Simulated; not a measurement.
Chalcopyrite AgInSe2: properties by level of theory

| level (code) | equilibrium lattice constant a (Å) | lattice parameter c (Å) | cohesive energy (eV/atom) |
|---|---|---|---|
| LDA | 5.983 | 11.776 | 3.79 |
| PBE | 6.194 | ___ | ___ |
| PBE-D3(BJ) | 6.114 | 11.875 | 3.26 |
| HSE06 | ___ | ___ | 2.92 |

Complete the blanks.


- PBE, lattice parameter c (Å): 12.071
- PBE, cohesive energy (eV/atom): 2.95
- HSE06, equilibrium lattice constant a (Å): 6.163
- HSE06, lattice parameter c (Å): 11.909

Caveats: the relaxation could not lower the start's symmetry, so the cell can be a saddle point above a distorted one (LDA, PBE, PBE-D3(BJ), HSE06). The program's density-functional and Hartree–Fock values are scalar-relativistic unless marked +SOC, with PAW data made under PBE.

Free atoms are spin-polarised, in the lowest state found; at levels without +SOC their spin–orbit coupling is left out.

The computed numbers hold no vibrational or temperature effects.
